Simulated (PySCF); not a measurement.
**One shape, several levels: AlH3F− (SMILES [H][Al-]([H])([H])[F])**

Aim: a comparison of 3 runs (B3LYP/STO-3G, CCSDT/STO-3G, QCISD(T)/STO-3G) of AlH3F−. The job is set up through a Python script.

The calculation is run with PySCF 2.14.0.

## 1. The structure to begin with

AlH3F−: 5 atoms, total charge -1, spin state singlet. SMILES: `[H][Al-]([H])([H])[F]`. The Al1–H4 distance was set to 2.422 Å, away from the relaxed value. At this shape the atoms don't form one bonded unit as the SMILES string has it.

Bond lengths: Al1–F2 1.696 Å, Al1–H3 1.614 Å, Al1–H5 1.614 Å. Angles: F2–Al1–H3 108.1°, F2–Al1–H5 108.2°, H3–Al1–H5 110.8°.

## 2. The energy at B3LYP/STO-3G (run 1)

File start.xyz:

```xyz
5
AlFH3
Al     0.386414    -0.665977     0.203598
F      0.398424    -0.685537     1.899078
H      1.916864    -0.654697    -0.309182
H     -0.774560     1.332620    -0.519830
H     -0.379206    -1.991157    -0.309102
```

File input.py:

```python
from pyscf import gto, dft

molecule = gto.M(
    atom='start.xyz',
    max_memory=1860,
    charge=-1,
    verbose=3,
    basis='sto-3g',
)

myscf = dft.RKS(molecule)
myscf.xc = 'b3lyp'
myscf.conv_tol = 1e-10
myscf.grids.level = 5
myscf.kernel()
if not myscf.converged:
    myscf = myscf.newton().run(myscf.mo_coeff, myscf.mo_occ)

e_tot = myscf.e_tot
print('E(%s) = %.9f' % ('B3LYP', e_tot))
```

Started as:

```
$ OMP_NUM_THREADS=1 python input.py
```

Standard output:

```text
converged SCF energy = -339.492408729981
E(B3LYP) = -339.492408730
```

Run time: 3.6 s. Hardware: 1 thread of Intel Xeon Platinum 8259CL at 2.50GHz (Skylake/Cascade Lake), shared host; peak memory 0.19 GiB.

## 3. The energy at CCSDT/STO-3G (run 2)

File input.py:

```python
from pyscf import gto, cc

mol = gto.Mole()
mol.atom = '''
Al     0.386414    -0.665977     0.203598
F      0.398424    -0.685537     1.899078
H      1.916864    -0.654697    -0.309182
H     -0.774560     1.332620    -0.519830
H     -0.379206    -1.991157    -0.309102
'''
mol.basis = 'sto-3g'
mol.verbose = 3
mol.charge = -1
mol.max_memory = 1860
mol.spin = 0
mol.build()

calc0 = mol.RHF()
calc0.conv_tol = 1e-10
calc0.kernel()
if not calc0.converged:
    calc0 = calc0.newton().run(calc0.mo_coeff, calc0.mo_occ)

mycc = cc.CCSDT(calc0, frozen=6)
mycc.kernel()
e_tot = mycc.e_tot
print('Final energy', e_tot)
```

Started as:

```
$ OMP_NUM_THREADS=1 python input.py
```

Standard output:

```text
converged SCF energy = -338.5301853715
_make_eris_incore_RCCSDT

WARN: A large `blksize` is being used, which may cause large memory consumption
      for storing contraction intermediates. If memory is sufficient, consider using
      `pyscf.cc.rccsdt_highm.RCCSDT` instead.

RCCSDT converged
E(RCCSDT) = -338.6133051204659   E_corr = -0.08311974896555652
E_corr(same-spin) = -0.00468077642462986
E_corr(oppo-spin) = -0.0784389725409267
Final energy -338.6133051204659
```

Run time: 1.4 s. Hardware: 1 thread of Intel Xeon Platinum 8259CL at 2.50GHz (Skylake/Cascade Lake), shared host; peak memory 0.12 GiB.

## 4. A single-point energy at QCISD(T)/STO-3G (run 3)

File calc.py:

```python
from pyscf import gto, cc

mol = gto.Mole()
mol.atom = [
    ('Al', (0.386414, -0.665977, 0.203598)),
    ('F', (0.398424, -0.685537, 1.899078)),
    ('H', (1.916864, -0.654697, -0.309182)),
    ('H', (-0.774560, 1.332620, -0.519830)),
    ('H', (-0.379206, -1.991157, -0.309102)),
]
mol.max_memory = 1860
mol.basis = 'sto-3g'
mol.verbose = 4
mol.charge = -1
mol.build()

mf = mol.RHF()
mf.conv_tol = 1e-10
mf.kernel()
if not mf.converged:
    mf = mf.newton().run(mf.mo_coeff, mf.mo_occ)

mycc = cc.QCISD(mf, frozen=6)
mycc.kernel()
e_t = mycc.qcisd_t()
etot = mycc.e_tot + e_t
print('E(%s) = %.9f' % ('QCISD(T)', etot))
```

Started as:

```
$ OMP_NUM_THREADS=1 python calc.py
```

Standard output:

```text
PySCF version 2.14.0

[... 55 lines left out ...]
converged SCF energy = -338.5301853715
[... 11 lines left out ...]
Init t2, MP2 energy = -338.588369897475  E_corr(MP2) -0.0581845259742856
[... 12 lines left out ...]
QCISD converged
[... 2 lines left out ...]
E(QCISD(T)) = -338.613319779
```

Wall time 1.1 s (1 thread of Intel Xeon Platinum 8259CL at 2.50GHz (Skylake/Cascade Lake), shared host); peak memory 0.12 GiB.

## 5. Overview of the runs

```csv
run,level,integration grid,frozen core orbitals,energy (Eh),HOMO energy (eV),LUMO energy (eV),HOMO–LUMO gap (eV),wall time
1,B3LYP/STO-3G,5,–,-339.492409,4.76,11.42,6.65,3.6 s
2,CCSDT/STO-3G,–,6,-338.613305,1.65,15.29,13.63,1.4 s
3,QCISD(T)/STO-3G,–,6,-338.613320,1.65,15.29,13.63,1.1 s
```

## 6. Summary of results

```
                                                    quantity          value
                                         run 3: total energy  -338.61332 Eh
                  run 3: HOMO energy (Hartree–Fock orbitals)        1.65 eV
                  run 3: LUMO energy (Hartree–Fock orbitals)       15.29 eV
run 3: HOMO–LUMO gap (to an unbound level, set by the basis)       13.63 eV
          run 3: correlation energy (6 core orbitals frozen)      -83.1 mEh
                                       run 3: (T) correction      -1.71 mEh
                                        run 3: T1 diagnostic          0.022
```

In runs 1, 2, 3 the HOMO lies above zero, so the outermost electron may be held by the basis alone. In runs 2, 3 the T1 diagnostic is large, so a single reference may not serve. In runs 1, 2, 3 the basis is minimal, so dipoles, gaps and forces are rough. All runs together took 6 s, the longest 3.6 s.
